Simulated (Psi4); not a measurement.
# C6H10 (1-methylcyclopentene) at MP3/6-31G(d) (spherical functions)

What is the energy change on altering one bond length of C6H10 (1-methylcyclopentene) at MP3/6-31G* (spherical functions)? 

The calculation is run with Psi4 1.11.

### 1 The structure to begin with

The species is C6H10 (16 atoms), meant as a singlet with charge 0. SMILES: `CC1=CCCC1`. Geometry: relaxed at PBE0-D4/def2-TZVP. This is one conformer, not always the lowest.

Bond lengths: C1–C2 1.486 Å, C2–C3 1.331 Å, C3–C4 1.499 Å, C4–C5 1.538 Å, C2–C6 1.505 Å, C5–C6 1.535 Å, C1–H7 1.096 Å, C1–H8 1.095 Å, C1–H9 1.091 Å, C3–H10 1.085 Å, C4–H11 1.094 Å, C4–H12 1.098 Å, C5–H13 1.093 Å, C5–H14 1.091 Å, C6–H15 1.095 Å, C6–H16 1.099 Å. Some angles: C1–C2–C3 127.5°, C1–C2–C6 121.7°, C3–C2–C6 110.8°, C2–C3–C4 112.6°, C3–C4–C5 102.8°, C4–C5–C6 105.2°, C2–C6–C5 103.6°, C2–C1–H7 110.9°, C2–C1–H8 111.1°, C2–C1–H9 111.7°.

### 2 A single-point energy at MP3/6-31G(d) (spherical functions)

Contents of input.in:

```
memory 1600 mb

molecule molecule1 {
  C     -0.34496950     0.29001627     4.15112358
  C      0.07424734     0.07403947     1.38284489
  C      2.27619401    -0.05255328     0.17334458
  C      1.96351993    -0.38533405    -2.62276979
  C     -0.84863821     0.22032317    -3.03425765
  C     -2.09568737    -0.15246310    -0.44295180
  H     -1.42258583    -1.32802393     4.86322908
  H     -1.45234901     1.97827869     4.60581059
  H      1.43500133     0.38476714     5.18761947
  H      4.10590244    -0.01439971     1.09753404
  H      3.20414403     0.84049349    -3.73273822
  H      2.42134388    -2.33143071    -3.17931303
  H     -1.03778090     2.19831840    -3.59830310
  H     -1.71080686    -0.92299893    -4.51842965
  H     -3.59329533     1.22569526    -0.07118598
  H     -2.97425884    -2.02474706    -0.26155699
  units au
  symmetry c1
}

set {
  basis 6-31G*
  puream true
  e_convergence 1e-09
  d_convergence 1e-08
  scf_type pk
  num_frozen_docc 6
  mp_type conv
}

E, wfn = energy("mp3", return_wfn=True)
```

Started as:

```sh
psi4 -i input.in -o input.out -n 1
```

input.out:

```text
[...]
  Running in c1 symmetry.
[...]
  Nuclear repulsion =  234.496079014094391
[...]
  Multiplicity = 1
[...]
  Nalpha       = 23
  Nbeta        = 23
[...]
    Number of basis functions: 104
[...]
   @RHF iter   1:  -232.87737639112049   -4.92333e-01   4.23410e-03 ADIIS/DIIS
[...]
   @RHF iter  12:  -233.01612178602159   -5.82645e-12   3.90195e-09 DIIS
[...]
    Orbital Energies [Eh]
    ---------------------
    Doubly Occupied:
       1A    -11.219468     2A    -11.213860     3A    -11.213118
       4A    -11.212205     5A    -11.211171     6A    -11.206864
       7A     -1.134600     8A     -1.008252     9A     -0.954522
      10A     -0.898971    11A     -0.782727    12A     -0.699588
      13A     -0.640344    14A     -0.634755    15A     -0.572510
      16A     -0.564692    17A     -0.539540    18A     -0.510419
      19A     -0.482005    20A     -0.475572    21A     -0.472440
      22A     -0.463304    23A     -0.324087
[...]
  @RHF Final Energy:  -233.01612178602159
   => Energetics <=
    Nuclear Repulsion Energy =            234.4960790140943914
    One-Electron Energy =                -778.1543753236726388
    Two-Electron Energy =                 310.6421745235566050
    Total Energy =                       -233.0161217860215856
[...]
 Multipole Moments:
 ------------------------------------------------------------------------------------
     Multipole            Electronic (a.u.)      Nuclear  (a.u.)        Total (a.u.)
 ------------------------------------------------------------------------------------
 L = 1.  Multiply by 2.5417464519 to convert [e a0] to [Debye]
 Dipole X            :          1.1214202           -1.1890957           -0.0676756
 Dipole Y            :         -0.0220745            0.0069215           -0.0151530
 Dipole Z            :         -0.4034133            0.4556747            0.0522614
 Magnitude           :                                                    0.0868380
[...]
	SCS-MP2 Total Energy (a.u.)        :  -233.77301330938880
	SOS-MP2 Total Energy (a.u.)        :  -233.76820303607442
[...]
	SOS-PI-MP2 Total Energy (a.u.)     :  -233.82605543992463
[...]
	MP2 Total Energy (a.u.)            :  -233.78263385601758
[...]
	SCS-MP3 Total Energy (a.u.)        :  -233.78573642418891
[...]
	MP3 Total Energy (a.u.)            :  -233.83352631521799
[...]
```

Run time: 20 s. Hardware: 1 thread of AMD EPYC 7R43 (Zen 3), shared host; peak memory 0.9 GiB.

### 3 The distorted shape, same level

Contents of c6h10.xyz:

```xyz
16
C6H10
C      0.451472    -0.429982     2.039291
C      0.673312    -0.544272     0.574381
C      1.838532    -0.611262    -0.065659
C      1.673072    -0.787362    -1.545299
C      0.184942    -0.466862    -1.763049
C     -0.474968    -0.664132    -0.391789
H     -0.118778    -1.286212     2.416121
H     -0.134528     0.463408     2.279901
H      1.393392    -0.379842     2.587781
H      2.806772    -0.591072     0.423401
H      2.329582    -0.138682    -2.132669
H      1.915342    -1.817192    -1.839809
H      0.084852     0.579848    -2.061529
H     -0.271298    -1.071882    -2.548439
H     -1.901490     0.648610    -0.037670
H     -0.939888    -1.654902    -0.295799
```

Contents of c6h10_ase.py:

```python
import numpy as np
from ase.calculators.psi4 import Psi4
from ase.io import read

a = read('c6h10.xyz')
calc = Psi4(atoms=a, method='mp3', basis='6-31G*', memory='1600MB', num_threads=1, charge=0, multiplicity=1, label='calc')
calc.psi4.set_options({'puream': True, 'e_convergence': 1e-09, 'd_convergence': 1e-08, 'scf_type': 'pk', 'num_frozen_docc': 6, 'mp_type': 'conv'})
a.calc = calc

print(f'energy: {a.get_potential_energy():.6f} eV')
```

Started as:

```sh
python c6h10_ase.py
```

calc.dat:

```text
[...]
  Running in c1 symmetry.
[...]
  Nuclear repulsion =  231.685891449600462
[...]
  Multiplicity = 1
[...]
  Nalpha       = 23
  Nbeta        = 23
[...]
    Number of basis functions: 104
[...]
   @RHF iter   1:  -232.70752984882247   -6.86339e-01   4.42438e-03 ADIIS/DIIS
[...]
   @RHF iter  12:  -232.87891630772469   -2.10321e-11   9.73761e-09 DIIS
[...]
    Orbital Energies [Eh]
    ---------------------
    Doubly Occupied:
       1A    -11.291671     2A    -11.237418     3A    -11.229002
       4A    -11.227967     5A    -11.227779     6A    -11.217199
       7A     -1.150254     8A     -1.019202     9A     -0.956196
      10A     -0.907836    11A     -0.788134    12A     -0.705582
      13A     -0.653055    14A     -0.632252    15A     -0.576907
      16A     -0.568304    17A     -0.539951    18A     -0.513163
      19A     -0.496247    20A     -0.488113    21A     -0.481908
      22A     -0.385448    23A     -0.316584
[...]
  @RHF Final Energy:  -232.87891630772469
   => Energetics <=
    Nuclear Repulsion Energy =            231.6858914496004616
    One-Electron Energy =                -771.9092661946083354
    Two-Electron Energy =                 307.3444584372831514
    Total Energy =                       -232.8789163077246940
[...]
 Multipole Moments:
 ------------------------------------------------------------------------------------
     Multipole            Electronic (a.u.)      Nuclear  (a.u.)        Total (a.u.)
 ------------------------------------------------------------------------------------
 L = 1.  Multiply by 2.5417464519 to convert [e a0] to [Debye]
 Dipole X            :          2.3484375           -1.7104895            0.6379480
 Dipole Y            :         -0.9194756            0.4867286           -0.4327469
 Dipole Z            :         -0.7011500            0.5851050           -0.1160450
 Magnitude           :                                                    0.7795601
[...]
	SCS-MP2 Total Energy (a.u.)        :  -233.65161074521819
	SOS-MP2 Total Energy (a.u.)        :  -233.64778906079627
[...]
	SOS-PI-MP2 Total Energy (a.u.)     :  -233.70693311872486
[...]
	MP2 Total Energy (a.u.)            :  -233.65925411406204
[...]
	SCS-MP3 Total Energy (a.u.)        :  -233.66486945886453
[...]
	MP3 Total Energy (a.u.)            :  -233.71228896864744
[...]
```

The script printed:

```text
energy: -6359.635314 eV
```

Wall time 22 s (1 thread of AMD EPYC 7R43 (Zen 3), shared host); peak memory 0.91 GiB.

### 4 Summary of results

Level: MP3/6-31G* (spherical functions), 6 core orbitals frozen.

| quantity | value |
| --- | --- |
| first shape: total energy | -233.83353 Eh |
| first shape: HOMO energy (Hartree–Fock orbitals) | -8.82 eV |
| first shape: LUMO energy (Hartree–Fock orbitals) | 5.33 eV |
| first shape: HOMO–LUMO gap (Hartree–Fock orbitals) | 14.15 eV |
| first shape: correlation energy (6 core orbitals frozen) | -817.4 mEh |
| distorted shape: total energy | -233.71229 Eh |
| distorted shape: HOMO energy (Hartree–Fock orbitals) | -8.61 eV |
| distorted shape: LUMO energy (Hartree–Fock orbitals) | 2.59 eV |
| distorted shape: HOMO–LUMO gap (Hartree–Fock orbitals) | 11.20 eV |
| distorted shape: correlation energy (6 core orbitals frozen) | -833.4 mEh |
| energy change with the C6–H15 bond stretched from 1.095 to 1.971 Å | 3.299 eV |

**Reading.** With the C6–H15 bond stretched from 1.095 to 1.971 Å the energy rises by 3.30 eV (318 kJ/mol). The first shape isn't relaxed at this level, so the change isn't measured from a minimum. A restricted reference can't describe the breaking bond well at this length.
